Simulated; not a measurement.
Born–Oppenheimer molecular dynamics of BFH3N (6 atoms, charge 0, multiplicity 1). It starts from a relaxed structure.

Level of theory: RKS B3LYP/6-31G*.

* ensemble: NVE (velocity Verlet)
* time step: 0.5 fs
* steps asked: 300
* starting velocities drawn for: 3000 K
* masses: H 10 u
* seed: 594874

First frame:

```xyz
6
Properties=species:S:1:pos:R:3
B -0.063 0.017 -0.043
F -0.008 -0.464 1.209
H 0.933 0.451 -0.542
N -1.276 0.002 -0.737
H -2.132 -0.358 -0.339
H -1.369 0.352 -1.679
```

(1) What does the run give?

(2) What happens to the structure?

(3) How do temperature and energy run in time?

## Answers

(1) The run went to its last step.

```
steps done                                               : 300
time covered                                             : 150 fs
mean temperature over the second half                    : 1448 K
spread of the potential energy over the second half      : 47.3 meV per atom
mean potential energy of the second half above the start : 134.1 meV per atom
```

The conserved energy stayed within 0.54 meV per atom of its start (net change 0.4 meV per atom), so the integration is sound. Over the second half the temperature averaged 0.48 of the 3000 K drawn at the start: a run that starts near a minimum puts about half its kinetic energy into the potential. A run of 0.15 ps of so small a system gives no equilibrium averages.

(2) The same pairs are bonded in the first frame and the last. Pairs count as bonded within 1.25 times the sum of covalent radii (0.12 Å more for H–H). The details hang on the random start.

(3) 
```tsv
time (fs)	T (K)	potential energy less start (eV)	conserved less start (meV/atom)
0	3000	0.000	0.00
5	1491	0.783	0.50
10	1530	0.761	0.15
15	633	1.226	0.43
20	1322	0.869	0.30
25	1927	0.556	0.21
30	1701	0.673	0.28
35	1226	0.919	0.29
40	724	1.178	0.30
45	1018	1.027	0.34
50	1677	0.686	0.35
55	2583	0.216	0.19
60	2079	0.479	0.43
65	2023	0.506	0.22
70	1025	1.024	0.41
75	1208	0.929	0.38
80	1979	0.528	0.08
85	853	1.113	0.51
90	1201	0.931	0.22
95	606	1.241	0.43
100	1471	0.793	0.34
105	2288	0.369	0.20
110	2470	0.275	0.19
115	1974	0.533	0.41
120	1868	0.587	0.27
125	1548	0.753	0.34
130	1417	0.821	0.33
135	1214	0.925	0.25
140	449	1.322	0.46
145	1135	0.966	0.21
150	1144	0.962	0.40
```

The run took 5.1 min on 1 thread of Arm Neoverse V1, on a shared host, peak memory 0.078 GiB.
